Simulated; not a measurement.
**H6Si2: molecular dynamics**

Purpose: to follow the molecule's vibrations and see whether its bonds hold. The start is relaxed first. Runs: 150 steps of 0.25 fs at constant energy, with velocities drawn for 2000 K; 150 steps of 0.5 fs under a Langevin thermostat at 400 K. SMILES of the start: [SiH3][SiH3].

Program: an electronic-structure code. Level of theory: RKS BHLYP-D4/def2-SVP. These are calculated values, not measurements.

## Step 1: Starting point

Bond lengths: Si1–Si2 2.220 Å, Si2–H3 1.460 Å, Si2–H4 1.460 Å, Si2–H5 1.460 Å, Si1–H6 1.460 Å, Si1–H7 1.459 Å, Si1–H8 1.459 Å. Angles: Si1–Si2–H3 109.5°, Si1–Si2–H4 109.5°, Si1–Si2–H5 109.5°, H3–Si2–H4 109.4°, H3–Si2–H5 109.4°, H4–Si2–H5 109.4°, Si2–Si1–H6 109.5°, Si2–Si1–H7 109.5°, Si2–Si1–H8 109.5°, H6–Si1–H7 109.5°, H6–Si1–H8 109.5°, H7–Si1–H8 109.5°.

Structure file:

```xyz
8

Si    0.0000    0.0000    0.0000
Si    0.0000    0.0000    2.2200
H    -1.3148   -0.4067    2.7074
H     1.0096   -0.9353    2.7074
H     0.3052    1.3420    2.7074
H     1.3768    0.0000   -0.4862
H    -0.6877    1.1914   -0.4862
H    -0.6877   -1.1914   -0.4862
```

## Step 2: Relaxing the start

The input, input.yaml:

```yaml
crystal:
  periodic: [false, false, false]
  atoms:
    - { symbol: Si, position_ang: [0.0, 0.0, 0.0] }
    - { symbol: Si, position_ang: [0.0, 0.0, 2.22] }
    - { symbol: H, position_ang: [-1.3148, -0.4067, 2.7074] }
    - { symbol: H, position_ang: [1.0096, -0.9353, 2.7074] }
    - { symbol: H, position_ang: [0.3052, 1.342, 2.7074] }
    - { symbol: H, position_ang: [1.3768, 0.0, -0.4862] }
    - { symbol: H, position_ang: [-0.6877, 1.1914, -0.4862] }
    - { symbol: H, position_ang: [-0.6877, -1.1914, -0.4862] }
basis:
  gaussian: { orbitals: def2-SVP }
hamiltonian:
  xc: { name: BHLYP }
  dispersion: d4
relax:
  f_tol: 0.02
  max_steps: 40
output:
  orbitals: {}
```

Run with:

```sh
$ dft run input.yaml --threads 1 --pin off --max-ram 2048MiB --backend cpu --events-out ev --progress --plain --runs-dir out
```

Log, cut to the lines that bear on the results:

```text
Warning: RAYON_NUM_THREADS=1 ignored (pool sized by the plan → 1); use --threads N
[...]
Functional definition: BHLYP
[...]
671 factors; integrals over basis functions are off by at most 5.8e-4 eV
[...]
mean field -15847.30262291 eV, -582.3776297045 hartree, gradient 1.3e-5 eV, S^2 0.000000; 0 other end points of the search recorded, 0 dependent functions left out
[...]
reference -15847.30279075 eV, -582.3776358723 hartree; 17, 17 occupied and 49, 49 virtual orbitals, 671 factors
relax step   1: F+E_penalty+E_count = -15847.47699088 eV  Δ(F+E_penalty+E_count) = +0.000e0 eV  max|allowed force component| = 1.126e0 eV/Å  Δτ_max = 0.0000 Å  (18 SCF iters, accepted)
[...]
relax step   3: F+E_penalty+E_count = -15847.62697177 eV  Δ(F+E_penalty+E_count) = -8.163e-3 eV  max|allowed force component| = 2.644e-2 eV/Å  Δτ_max = 0.0218 Å  (20 SCF iters, accepted)
[...]
relax step   5: F+E_penalty+E_count = -15847.62992491 eV  Δ(F+E_penalty+E_count) = +1.188e-3 eV  max|allowed force component| = 1.373e-1 eV/Å  Δτ_max = 0.1501 Å  (19 SCF iters, rejected (line search))
[...]
relax step   7: F+E_penalty+E_count = -15847.63347314 eV  Δ(F+E_penalty+E_count) = -4.083e-4 eV  max|allowed force component| = 2.369e-2 eV/Å  Δτ_max = 0.0305 Å  (19 SCF iters, accepted)
[...]
relax step   8: F+E_penalty+E_count = -15847.63336889 eV  Δ(F+E_penalty+E_count) = +1.042e-4 eV  max|allowed force component| = 2.596e-2 eV/Å  Δτ_max = 0.0189 Å  (20 SCF iters, rejected (line search))
[...]
relax step   9: F+E_penalty+E_count = -15847.63357357 eV  Δ(F+E_penalty+E_count) = -1.004e-4 eV  max|allowed force component| = 5.162e-4 eV/Å  Δτ_max = 0.0041 Å  (16 SCF iters, accepted)
671 factors; integrals over basis functions are off by at most 6.0e-4 eV
mean field -15847.46327547 eV, -582.3835335769 hartree, gradient 6.9e-5 eV, S^2 0.000000; 1 other end points of the search recorded, 0 dependent functions left out
[...]
reference -15847.46344665 eV, -582.3835398678 hartree; 17, 17 occupied and 49, 49 virtual orbitals, 671 factors
Total energy: -15847.63374476 eV, -582.3897982078 hartree
Atom 0 at     0.000322    -0.000005    -0.062440 Å, force    -0.000127    -0.000002    -0.000306 eV/Å
Atom 1 at     0.000055    -0.000003     2.283326 Å, force     0.000050    -0.000013     0.000464 eV/Å
Atom 2 at    -1.375619    -0.213812     2.794260 Å, force    -0.000286     0.000329    -0.000309 eV/Å
Atom 3 at     0.872982    -1.084428     2.794455 Å, force    -0.000075    -0.000439    -0.000091 eV/Å
Atom 4 at     0.502631     1.298245     2.794415 Å, force     0.000516     0.000072    -0.000167 eV/Å
Atom 5 at     1.377722     0.202243    -0.573428 Å, force     0.000160     0.000448     0.000288 eV/Å
Atom 6 at    -0.863505     1.091730    -0.573469 Å, force    -0.000471    -0.000029    -0.000007 eV/Å
Atom 7 at    -0.513188    -1.293970    -0.573519 Å, force     0.000233    -0.000365     0.000128 eV/Å
Dipole moment:     0.000015    -0.000003    -0.000018 e Å
```

Wall time 8.2 s (1 thread of Intel Xeon 6975P-C (Granite Rapids), shared host); peak memory 0.14 GiB.

Relaxation path:

```
step  energy from step 1 (eV)  largest force component (eV/Å)
   1                   0.0000                          1.1263
   2                  -0.1418                          0.2662
   3                  -0.1500                          0.0264
   4                  -0.1541                          0.0094
  5x                  -0.1529                          0.1373
   6                  -0.1561                          0.0408
   7                  -0.1565                          0.0237
  8x                  -0.1564                          0.0260
   9                  -0.1566                          0.0005
```

Step 1 is the start. 2 steps were tried and not accepted (5, 8; marked x where the table lists them).

After: Bond lengths: Si1–Si2 2.346 Å, Si2–H3 1.483 Å, Si2–H4 1.483 Å, Si2–H5 1.483 Å, Si1–H6 1.483 Å, Si1–H7 1.483 Å, Si1–H8 1.483 Å. Angles: Si1–Si2–H3 110.2°, Si1–Si2–H4 110.2°, Si1–Si2–H5 110.2°, H3–Si2–H4 108.8°, H3–Si2–H5 108.8°, H4–Si2–H5 108.8°, Si2–Si1–H6 110.2°, Si2–Si1–H7 110.2°, Si2–Si1–H8 110.2°, H6–Si1–H7 108.8°, H6–Si1–H8 108.8°, H7–Si1–H8 108.8°.

## Step 3: Run 1

150 steps of 0.25 fs at constant energy, with velocities drawn for 2000 K, from the relaxed start.

The input, input.yaml:

```yaml
crystal:
  periodic: [false, false, false]
  atoms:
    - { symbol: Si, position_ang: [0.000322, -5.0e-06, -0.06244] }
    - { symbol: Si, position_ang: [5.5e-05, -3.0e-06, 2.283326] }
    - { symbol: H, position_ang: [-1.375619, -0.213812, 2.79426] }
    - { symbol: H, position_ang: [0.872982, -1.084428, 2.794455] }
    - { symbol: H, position_ang: [0.502631, 1.298245, 2.794415] }
    - { symbol: H, position_ang: [1.377722, 0.202243, -0.573428] }
    - { symbol: H, position_ang: [-0.863505, 1.09173, -0.573469] }
    - { symbol: H, position_ang: [-0.513188, -1.29397, -0.573519] }
basis:
  gaussian: { orbitals: def2-SVP }
hamiltonian:
  xc: { name: BHLYP }
  dispersion: d4
md:
  timestep: 0.25
  n_steps: 150
  ensemble: nve
  temperature: 2000.0
  initial_velocities: maxwell_boltzmann
  seed: 919152
```

Run with:

```sh
$ dft run input.yaml --threads 1 --pin off --max-ram 2048MiB --backend cpu --events-out ev --progress --plain --runs-dir out
```

Log, cut to the lines that bear on the results:

```text
Warning: RAYON_NUM_THREADS=1 ignored (pool sized by the plan → 1); use --threads N
[...]
Functional definition: BHLYP
[...]
679 factors; integrals over basis functions are off by at most 2.3e-4 eV
[...]
mean field -15847.46327700 eV, -582.3835336333 hartree, gradient 6.8e-6 eV, S^2 0.000000; 0 other end points of the search recorded, 0 dependent functions left out
[...]
reference -15847.46344818 eV, -582.3835399241 hartree; 17, 17 occupied and 49, 49 virtual orbitals, 679 factors
md step     0: t =     0.00 fs  T =  2000.0 K  F+E_penalty+E_count = -15847.63357511 eV  E_kin = 1.551120 eV  conserved = -15846.08245512 eV  (19 SCF iters)
[...]
md step    19: t =     4.75 fs  T =  1052.1 K  F+E_penalty+E_count = -15846.89774453 eV  E_kin = 0.815962 eV  conserved = -15846.08178259 eV  (21 SCF iters)
[...]
md step    38: t =     9.50 fs  T =   578.1 K  F+E_penalty+E_count = -15846.53027057 eV  E_kin = 0.448340 eV  conserved = -15846.08193029 eV  (21 SCF iters, 3 dispersion substeps)
[...]
md step    57: t =    14.25 fs  T =  1095.2 K  F+E_penalty+E_count = -15846.93153277 eV  E_kin = 0.849358 eV  conserved = -15846.08217440 eV  (21 SCF iters, 3 dispersion substeps)
[...]
md step    76: t =    19.00 fs  T =  1269.4 K  F+E_penalty+E_count = -15847.06640817 eV  E_kin = 0.984473 eV  conserved = -15846.08193549 eV  (21 SCF iters, 3 dispersion substeps)
md step    77: t =    19.25 fs  T =  1251.5 K  F+E_penalty+E_count = -15847.05257571 eV  E_kin = 0.970648 eV  conserved = -15846.08192814 eV  (21 SCF iters, 3 dispersion substeps)
```

## Step 4: More of the same log: dynamics from the start

Output, continued, cut to the lines that bear on the results:

```text
md step    78: t =    19.50 fs  T =  1233.9 K  F+E_penalty+E_count = -15847.03888156 eV  E_kin = 0.956959 eV  conserved = -15846.08192303 eV  (21 SCF iters, 3 dispersion substeps)
[...]
md step    96: t =    24.00 fs  T =   941.4 K  F+E_penalty+E_count = -15846.81206707 eV  E_kin = 0.730079 eV  conserved = -15846.08198802 eV  (21 SCF iters, 3 dispersion substeps)
[...]
md step   114: t =    28.50 fs  T =  1026.4 K  F+E_penalty+E_count = -15846.87798467 eV  E_kin = 0.796004 eV  conserved = -15846.08198077 eV  (21 SCF iters, 3 dispersion substeps)
[...]
md step   132: t =    33.00 fs  T =  1169.0 K  F+E_penalty+E_count = -15846.98854999 eV  E_kin = 0.906619 eV  conserved = -15846.08193062 eV  (21 SCF iters, 3 dispersion substeps)
[...]
Total energy: -15846.81976767 eV, -582.3598851018 hartree
Atom 0 at     0.038208    -0.013416    -0.077922 Å, force    -1.879561     0.399620    -0.122398 eV/Å
Atom 1 at    -0.049955    -0.013756     2.294966 Å, force     2.465800     1.014499     0.516482 eV/Å
Atom 2 at    -0.997411    -0.708912     3.273413 Å, force     0.584531     0.095588    -0.893090 eV/Å
Atom 3 at     1.495857    -0.192461     2.512636 Å, force    -1.224087    -0.685849     0.352673 eV/Å
Atom 4 at     0.074836     1.436718     2.683884 Å, force    -0.749228    -0.211428    -0.115480 eV/Å
Atom 5 at     1.287492    -0.418278    -0.813997 Å, force    -0.436875    -0.141386     0.503561 eV/Å
Atom 6 at    -0.278630     1.428397    -0.466319 Å, force     0.290295    -0.669799     0.130514 eV/Å
Atom 7 at    -1.243327    -0.788618    -0.419862 Å, force     0.949126     0.198755    -0.372261 eV/Å
Dipole moment:    -0.057004    -0.138618    -0.047079 e Å
```

Run time: 2.1 min. Hardware: 1 thread of Intel Xeon 6975P-C (Granite Rapids), shared host; peak memory 0.13 GiB.

## Step 5: Frames and traces

The trajectory, every 8 steps (energies from step 0):

```
time (fs)  T (K)  potential energy change (meV/atom)  total energy change (meV/atom)
      0.0   2000                                 0.0                            0.00
      2.0   1707                                28.4                            0.04
      4.0   1200                                77.6                            0.08
      6.0    874                               109.3                            0.08
      8.0    693                               126.7                            0.06
     10.0    544                               141.2                            0.07
     12.0    580                               137.8                            0.11
     14.0   1033                                93.8                            0.04
     16.0   1370                                61.1                            0.02
     18.0   1338                                64.2                            0.06
     20.0   1200                                77.7                            0.07
     22.0   1078                                89.5                            0.06
     24.0    941                               102.7                            0.06
     26.0    805                               115.9                            0.09
     28.0    949                               101.9                            0.08
     30.0   1209                                76.7                            0.03
     32.0   1212                                76.4                            0.06
     34.0   1130                                84.4                            0.06
     36.0   1050                                92.2                            0.06
     37.5    951                               101.7                            0.05
```

time (fs), T (K) and a bar:
```
      0.0       2000 ##############################
      1.8       1768 #########################
      3.2       1379 #################
      5.0       1010 ##########
      6.5        820 ######
      8.2        674 ###
      9.8        560 #
     11.5        530 
     13.0        773 #####
     14.8       1207 ##############
     16.2       1382 #################
     18.0       1338 ################
     19.5       1234 ##############
     21.2       1121 ############
     22.8       1032 ##########
     24.5        900 ########
     26.0        805 ######
     27.8        913 ########
     29.2       1135 ############
     31.0       1239 ##############
     32.5       1191 #############
     34.2       1121 ############
     35.8       1062 ###########
     37.5        951 #########
```

## Step 6: Frames from the trajectory

Extended XYZ, with forces in eV/Å:

```xyz
8
time_fs=4.8 T=1052 dE=0.7358
Si   -0.020   -0.013   -0.051   -0.573    0.381   -2.021
Si    0.010   -0.002    2.292   -0.065   -0.126   -0.896
H    -1.422   -0.253    2.480   -0.158   -0.212    0.989
H     1.083   -0.813    2.886   -0.326   -0.914   -0.028
H     0.520    1.250    2.797   -0.307    1.086    0.049
H     1.379    0.255   -0.389    0.536   -0.365   -0.351
H    -0.655    1.244   -0.758    0.142   -1.033    0.992
H    -0.616   -1.246   -0.897    0.749    1.183    1.267
8
time_fs=9.5 T=578 dE=1.1033
Si   -0.042   -0.023   -0.054    2.566    1.486   -0.602
Si    0.019   -0.005    2.295   -0.093    0.699   -0.148
H    -1.477   -0.330    2.369    0.891   -0.030    1.287
H     1.208   -0.713    2.961   -1.211   -0.466   -0.518
H     0.462    1.376    2.795   -0.867   -0.459   -0.509
H     1.460    0.228   -0.272   -0.514   -0.708   -0.268
H    -0.432    1.219   -0.755   -0.640    0.377    0.517
H    -0.586   -0.999   -0.987   -0.132   -0.898    0.241
8
time_fs=14.0 T=1033 dE=0.7506
Si   -0.046   -0.023   -0.060    2.765    1.078    0.593
Si    0.027   -0.003    2.295   -1.046    0.910   -0.663
H    -1.384   -0.414    2.509    0.181   -0.126    0.974
H     1.123   -0.722    2.947   -0.051   -0.565   -0.031
H     0.256    1.436    2.707   -0.273   -0.479   -0.242
H     1.461    0.073   -0.218   -0.267   -0.460   -0.369
H    -0.334    1.259   -0.650   -0.696    1.004    0.056
H    -0.580   -0.918   -1.024   -0.614   -1.364   -0.318
8
time_fs=18.8 T=1287 dE=0.5533
Si   -0.032   -0.015   -0.065   -0.030    0.261   -1.200
Si    0.027    0.005    2.291   -1.933   -0.751   -0.458
H    -1.244   -0.527    2.850   -0.076    0.052    0.033
H     1.024   -0.842    2.921    0.767    0.033    0.051
H    -0.013    1.429    2.572    0.499    0.564    0.349
H     1.419   -0.182   -0.239    0.373    0.059   -0.430
H    -0.358    1.444   -0.511    0.071   -1.206    0.284
H    -0.670   -1.057   -1.079    0.328    0.989    1.370
8
time_fs=23.5 T=981 dE=0.7910
Si   -0.016   -0.005   -0.077    0.804   -0.687    0.347
Si    0.013    0.008    2.285   -1.519   -1.394    1.272
H    -1.107   -0.619    3.191    0.356    0.596   -1.169
H     1.061   -0.939    2.894    0.143    1.268   -0.514
H    -0.183    1.491    2.500    0.827   -0.432    0.371
H     1.423   -0.421   -0.345   -0.405    0.722   -0.117
H    -0.380    1.427   -0.329    0.181   -0.426   -0.437
H    -0.719   -1.038   -0.889   -0.388    0.352    0.248
8
time_fs=28.0 T=949 dE=0.8155
Si    0.005    0.000   -0.086    1.155   -1.561    1.649
Si   -0.011    0.002    2.287   -0.266   -0.340    0.664
H    -0.929   -0.606    3.310   -0.581    0.074   -0.790
H     1.144   -0.811    2.783    0.507    0.815   -0.163
H    -0.187    1.489    2.506    0.689   -0.424    0.303
H     1.367   -0.516   -0.473   -0.220    0.751   -0.034
H    -0.375    1.351   -0.238   -0.122    1.376   -0.897
H    -0.854   -0.966   -0.659   -1.162   -0.690   -0.732
8
time_fs=32.8 T=1180 dE=0.6367
Si    0.032   -0.005   -0.085   -3.189   -0.357    0.714
Si   -0.037   -0.007    2.292    1.913    0.344   -0.683
H    -0.867   -0.593    3.294   -1.148   -0.799    0.238
H     1.326   -0.510    2.631    0.024    0.091    0.163
H    -0.058    1.423    2.575    0.025    0.575    0.213
H     1.283   -0.476   -0.625    0.642    0.008   -0.288
H    -0.370    1.457   -0.310    0.486   -0.888   -0.384
H    -1.156   -0.963   -0.532    1.246    1.026    0.027
8
time_fs=37.5 T=951 dE=0.8140
Si    0.038   -0.013   -0.078   -1.880    0.400   -0.122
Si   -0.050   -0.014    2.295    2.466    1.014    0.516
H    -0.997   -0.709    3.273    0.585    0.096   -0.893
H     1.496   -0.193    2.513   -1.224   -0.686    0.353
H     0.075    1.437    2.684   -0.749   -0.211   -0.116
H     1.288   -0.418   -0.814   -0.437   -0.141    0.504
H    -0.279    1.428   -0.466    0.290   -0.670    0.131
H    -1.243   -0.789   -0.420    0.949    0.199   -0.372
```

Reading of run 1. The temperature starts at 2000 K and averages 1065 K in the second half, where it ranges from 802 to 1287 K. About half is expected from a start at a minimum: kinetic energy passes into potential energy until both shares match. The total energy strays from its start by at most 0.11 meV/atom, 0.1 % of the mean kinetic energy, which is good for a step of 0.25 fs. The bonds all hold.

## Step 7: Run 2

150 steps of 0.5 fs under a Langevin thermostat at 400 K, from the relaxed start.

input.yaml: that of step 3 with these lines changed.

```diff
@@ -17,7 +17,8 @@
 md:
-  timestep: 0.25
+  timestep: 0.5
   n_steps: 150
-  ensemble: nve
-  temperature: 2000.0
+  ensemble: nvt_langevin
+  temperature: 400.0
   initial_velocities: maxwell_boltzmann
-  seed: 919152
+  seed: 801545
+  friction: 0.005
```

Run with:

```sh
$ dft run input.yaml --threads 1 --pin off --max-ram 2048MiB --backend cpu --events-out ev --progress --plain --runs-dir out
```

Log, cut to the lines that bear on the results:

```text
Warning: RAYON_NUM_THREADS=1 ignored (pool sized by the plan → 1); use --threads N
[...]
Functional definition: BHLYP
[...]
679 factors; integrals over basis functions are off by at most 2.3e-4 eV
[...]
mean field -15847.46327700 eV, -582.3835336333 hartree, gradient 6.8e-6 eV, S^2 0.000000; 0 other end points of the search recorded, 0 dependent functions left out
[...]
reference -15847.46344818 eV, -582.3835399241 hartree; 17, 17 occupied and 49, 49 virtual orbitals, 679 factors
md step     0: t =     0.00 fs  T =   350.0 K  F+E_penalty+E_count = -15847.63357511 eV  E_kin = 0.361928 eV  (19 SCF iters)
[...]
md step    19: t =     9.50 fs  T =   152.1 K  F+E_penalty+E_count = -15847.43793146 eV  E_kin = 0.157253 eV  (21 SCF iters)
[...]
md step    38: t =    19.00 fs  T =   126.6 K  F+E_penalty+E_count = -15847.44895207 eV  E_kin = 0.130873 eV  (20 SCF iters, 3 dispersion substeps)
[...]
md step    57: t =    28.50 fs  T =   206.1 K  F+E_penalty+E_count = -15847.48410831 eV  E_kin = 0.213079 eV  (20 SCF iters, 3 dispersion substeps)
[...]
md step    76: t =    38.00 fs  T =   279.2 K  F+E_penalty+E_count = -15847.52266915 eV  E_kin = 0.288682 eV  (21 SCF iters, 3 dispersion substeps)
md step    77: t =    38.50 fs  T =   249.8 K  F+E_penalty+E_count = -15847.50631077 eV  E_kin = 0.258353 eV  (20 SCF iters, 3 dispersion substeps)
```

## Step 8: More of the same log: dynamics from the start

Output, continued, cut to the lines that bear on the results:

```text
md step    78: t =    39.00 fs  T =   227.6 K  F+E_penalty+E_count = -15847.48509366 eV  E_kin = 0.235397 eV  (19 SCF iters, 3 dispersion substeps)
[...]
md step    96: t =    48.00 fs  T =   120.9 K  F+E_penalty+E_count = -15847.37631972 eV  E_kin = 0.125008 eV  (19 SCF iters, 3 dispersion substeps)
[...]
md step   114: t =    57.00 fs  T =   244.2 K  F+E_penalty+E_count = -15847.46112543 eV  E_kin = 0.252474 eV  (21 SCF iters, 3 dispersion substeps)
[...]
md step   132: t =    66.00 fs  T =   194.2 K  F+E_penalty+E_count = -15847.40773744 eV  E_kin = 0.200845 eV  (21 SCF iters, 3 dispersion substeps)
[...]
md step   149: t =    74.50 fs  T =   283.3 K  F+E_penalty+E_count = -15847.51286085 eV  E_kin = 0.292936 eV  (21 SCF iters, 3 dispersion substeps)
[...]
md step   150: t =    75.00 fs  T =   266.2 K  F+E_penalty+E_count = -15847.49169385 eV  E_kin = 0.275236 eV  (21 SCF iters, 3 dispersion substeps)
Total energy: -15847.49186423 eV, -582.3845841948 hartree
Atom 0 at    -0.156702     0.007684    -0.117088 Å, force     0.611163     1.578437    -0.466601 eV/Å
Atom 1 at     0.143651    -0.067497     2.171674 Å, force     1.006132     0.502491    -0.087362 eV/Å
Atom 2 at    -1.022312    -0.507330     2.880940 Å, force    -0.827779    -0.285849     0.472108 eV/Å
Atom 3 at     1.252597    -1.015426     2.406395 Å, force     0.084849    -0.051990     0.205741 eV/Å
Atom 4 at     0.537872     1.300974     2.663683 Å, force    -0.089644    -0.402335    -0.146399 eV/Å
Atom 5 at     1.166027    -0.078919    -0.833211 Å, force    -0.301610     0.098718     0.280621 eV/Å
Atom 6 at    -0.811006     1.330461    -0.447702 Å, force     0.294131    -0.339932     0.054587 eV/Å
Atom 7 at    -1.002227    -0.976825    -0.694200 Å, force    -0.777241    -1.099539    -0.312696 eV/Å
Dipole moment:    -0.026078    -0.047306     0.057693 e Å
```

Wall time 2.2 min (1 thread of Intel Xeon 6975P-C (Granite Rapids), shared host); peak memory 0.13 GiB.

(Part 1 of 2 ends here.)
